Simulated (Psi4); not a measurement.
# C4H5N ((Z)-2-Butenenitrile) at B2PLYP/6-31G(d) (density fitting for correlation, spherical functions)

Aim: the energy change on altering one bond length of C4H5N ((Z)-2-Butenenitrile) at B2PLYP/6-31G* (density fitting for correlation, spherical functions), from 2 runs. 

Program for the calculation: Psi4 1.11.

1 further run of the same task is left out (set aside as unsound or not needed). Runs told in other sessions of the task aren't counted.

## (1) The system as given

The species is C4H5N (10 atoms), meant as a singlet with charge 0. As SMILES, `C/C=C\C#N`. The coordinates come from a PBE0-D4/def2-TZVP relaxation.

Bond lengths: C1–C2 1.482 Å, C2–C3 1.335 Å, C3–C4 1.422 Å, C4–N5 1.153 Å, C1–H6 1.090 Å, C1–H7 1.094 Å, C1–H8 1.094 Å, C2–H9 1.087 Å, C3–H10 1.084 Å. Some angles: C1–C2–C3 125.9°, C2–C3–C4 122.8°, C3–C4–N5 179.4°, C1–C2–H9 117.0°, C3–C2–H9 117.1°, C2–C1–H6 112.1°, C2–C1–H7 110.3°, C2–C1–H8 110.3°, C2–C3–H10 121.1°, C4–C3–H10 116.1°.

## (2) A single-point energy at B2PLYP/6-31G(d) (density fitting for correlation, spherical functions)

Contents of c4h5n.xyz:

```xyz
10
C4H5N
C     -0.874350    -0.903410     0.329390
C      0.499540    -0.370780     0.490720
C      1.000340     0.703190    -0.123930
C      0.245920     1.488860    -1.037750
N     -0.355550     2.133460    -1.780250
H     -1.464900    -0.309790    -0.368830
H     -0.841030    -1.937140    -0.028320
H     -1.388710    -0.925420     1.295110
H      1.158350    -0.903380     1.171210
H      2.020400     1.024390     0.052650
```

Contents of calc.py:

```python
import psi4

psi4.set_memory('2200 MB')
psi4.set_num_threads(1)
psi4.set_output_file('psi4.out', False)

with open('c4h5n.xyz') as f:
    atoms = ''.join(f.readlines()[2:])
geom = psi4.geometry('0 1\n' + atoms + 'symmetry c1\nno_reorient\nno_com')

options = {'basis': '6-31G*', 'puream': True, 'e_convergence': 1e-09, 'd_convergence': 1e-08, 'scf_type': 'pk', 'dft_radial_points': 99, 'dft_spherical_points': 590, 'num_frozen_docc': 5}
psi4.set_options(options)

E = psi4.energy("b2plyp", molecule=geom)
print('E =', round(E, 9))
```

Run with:

```bash
python calc.py
```

psi4.out:

```text
[...]
  Running in c1 symmetry.
[...]
  Nuclear repulsion =  142.540530378907960
[...]
  Multiplicity = 1
[...]
  Nalpha       = 18
  Nbeta        = 18
[...]
    Number of basis functions: 80
[...]
   @RKS iter   1:  -209.52270431413504   -7.62053e-01   7.07085e-03 ADIIS/DIIS
[...]
   @RKS iter  13:  -209.69417254318120   -3.12639e-12   5.10846e-09 DIIS
[...]
    Orbital Energies [Eh]
    ---------------------
    Doubly Occupied:
       1A    -14.851399     2A    -10.667423     3A    -10.663882
       4A    -10.662525     5A    -10.632021     6A     -1.035974
       7A     -0.948913     8A     -0.837293     9A     -0.715522
      10A     -0.591770    11A     -0.563055    12A     -0.503078
      13A     -0.469888    14A     -0.457929    15A     -0.432633
      16A     -0.425804    17A     -0.384825    18A     -0.315979
[...]
  @RKS Final Energy:  -209.69417254318120
   => Energetics <=
    Nuclear Repulsion Energy =            142.5405303789079596
    One-Electron Energy =                -563.6669577347220184
    Two-Electron Energy =                 225.9953010376001430
    DFT Exchange-Correlation Energy =     -14.5630462249673087
    Empirical Dispersion Energy =           0.0000000000000000
    VV10 Nonlocal Energy =                  0.0000000000000000
    Total Energy =                       -209.6941725431811960
[...]
 Multipole Moments:
 ------------------------------------------------------------------------------------
     Multipole            Electronic (a.u.)      Nuclear  (a.u.)        Total (a.u.)
 ------------------------------------------------------------------------------------
 L = 1.  Multiply by 2.5417464519 to convert [e a0] to [Debye]
 Dipole X            :         -3.6671373            4.2026753            0.5355380
 Dipole Y            :        -34.0177352           32.8624129           -1.1553223
 Dipole Z            :         24.5185341          -23.4124784            1.1060557
 Magnitude           :                                                    1.6866920
[...]
```

Standard output:

```text
E = -209.913498062
```

It took 12 s on 1 thread of Intel Xeon 6975P-C (Granite Rapids), shared host; peak memory 1.4 GiB.

## (3) The distorted shape, same level

Contents of input.json:

```json
{
  "schema_name": "qcschema_input",
  "schema_version": 1,
  "molecule": {
    "schema_name": "qcschema_molecule",
    "schema_version": 2,
    "symbols": ["C", "C", "C", "C", "N", "H", "H", "H", "H", "H"],
    "geometry": [-0.93944711, -2.44955938, 1.48590488, 1.65682872, -1.44303455, 1.7907744, 2.60320356, 0.58647461, 0.62925423, 0.46472145, 2.81353764, -1.96106329, -0.67189212, 4.0316551, -3.36418493, -2.05542487, -1.32778016, 0.16646031, -0.87648143, -4.40302597, 0.80993095, -1.91144664, -2.49115225, 3.31085119, 2.90179919, -2.44950269, 3.07671413, 4.53083759, 1.19345464, 0.96294207],
    "molecular_charge": 0,
    "molecular_multiplicity": 1,
    "fix_symmetry": "c1"
  },
  "driver": "energy",
  "model": {
    "method": "b2plyp",
    "basis": "6-31G*"
  },
  "keywords": {
    "puream": true,
    "e_convergence": 1e-09,
    "d_convergence": 1e-08,
    "scf_type": "pk",
    "dft_radial_points": 99,
    "dft_spherical_points": 590,
    "num_frozen_docc": 5
  }
}
```

Run with:

```bash
psi4 --qcschema input.json -n 1 --memory 2200MB
```

stdout:

```text
[...]
  Running in c1 symmetry.
[...]
  Nuclear repulsion =  130.496292246867768
[...]
  Multiplicity = 1
[...]
  Nalpha       = 18
  Nbeta        = 18
[...]
    Number of basis functions: 80
[...]
   @RKS iter   1:  -209.37411433108386   -1.15808e+00   7.89879e-03 ADIIS/DIIS
[...]
   @RKS iter  13:  -209.57708192557081   -4.17799e-12   6.97778e-09 DIIS
[...]
    Orbital Energies [Eh]
    ---------------------
    Doubly Occupied:
       1A    -14.838606     2A    -10.731638     3A    -10.682768
       4A    -10.665278     5A    -10.639775     6A     -1.013433
       7A     -0.949540     8A     -0.825728     9A     -0.665044
      10A     -0.590251    11A     -0.512881    12A     -0.508363
      13A     -0.474636    14A     -0.468158    15A     -0.396279
      16A     -0.382210    17A     -0.376942    18A     -0.347262
[...]
  @RKS Final Energy:  -209.57708192557081
   => Energetics <=
    Nuclear Repulsion Energy =            130.4962922468677675
    One-Electron Energy =                -539.5898229864249060
    Two-Electron Energy =                 213.9866811211656170
    DFT Exchange-Correlation Energy =     -14.4702323071792840
    Empirical Dispersion Energy =           0.0000000000000000
    VV10 Nonlocal Energy =                  0.0000000000000000
    Total Energy =                       -209.5770819255708091
[...]
 Multipole Moments:
 ------------------------------------------------------------------------------------
     Multipole            Electronic (a.u.)      Nuclear  (a.u.)        Total (a.u.)
 ------------------------------------------------------------------------------------
 L = 1.  Multiply by 2.5417464519 to convert [e a0] to [Debye]
 Dipole X            :          0.9956710           -0.1426118            0.8530591
 Dipole Y            :          4.6715058           -6.2238207           -1.5523149
 Dipole Z            :         -3.1632379            4.7046619            1.5414240
 Magnitude           :                                                    2.3480587
[...]
```

The result, in JSON:

```text
{
 "driver": "energy",
 "model": {
  "method": "b2plyp",
  "basis": "6-31G*"
 },
 "success": true,
 "return_result": -209.80206532346733,
 "properties": {
  "calcinfo_nbasis": 80,
  "calcinfo_nmo": 80,
  "calcinfo_nalpha": 18,
  "calcinfo_nbeta": 18,
  "calcinfo_natom": 10,
  "nuclear_repulsion_energy": 130.49629224686777,
  "return_energy": -209.80206532346733,
  "scf_one_electron_energy": -539.5898229864249,
  "scf_two_electron_energy": 213.98668112116562,
  "scf_xc_energy": -14.470232307179284,
  "scf_dipole_moment": [0.8530591118982969, -1.5523149305253643, 1.541424016156748],
  "scf_total_energy": -209.5770819255708,
  "scf_iterations": 13
 }
}
```

Run time: 11 s. Hardware: 1 thread of Intel Xeon 6975P-C (Granite Rapids), shared host; peak memory 1.3 GiB.

## (4) Summary of results

Level: B2PLYP/6-31G* (density fitting for correlation, spherical functions), 5 core orbitals frozen.

```
                                                         quantity          value
                                        first shape: total energy  -209.91350 Eh
                   first shape: HOMO energy (SCF part's orbitals)       -8.60 eV
                   first shape: LUMO energy (SCF part's orbitals)        0.51 eV
                 first shape: HOMO–LUMO gap (SCF part's orbitals)        9.11 eV
                                    distorted shape: total energy  -209.80207 Eh
               distorted shape: HOMO energy (SCF part's orbitals)       -9.45 eV
               distorted shape: LUMO energy (SCF part's orbitals)       -0.51 eV
             distorted shape: HOMO–LUMO gap (SCF part's orbitals)        8.94 eV
energy change with the C3–C4 bond stretched from 1.422 to 2.133 Å       3.032 eV
```

**Reading.** With the C3–C4 bond stretched from 1.422 to 2.133 Å the energy rises by 3.03 eV (293 kJ/mol). The first shape isn't relaxed at this level, so the change isn't measured from a minimum. With no_com the log's rotational constants are taken about the origin, not the centre of mass, so they aren't the molecule's.
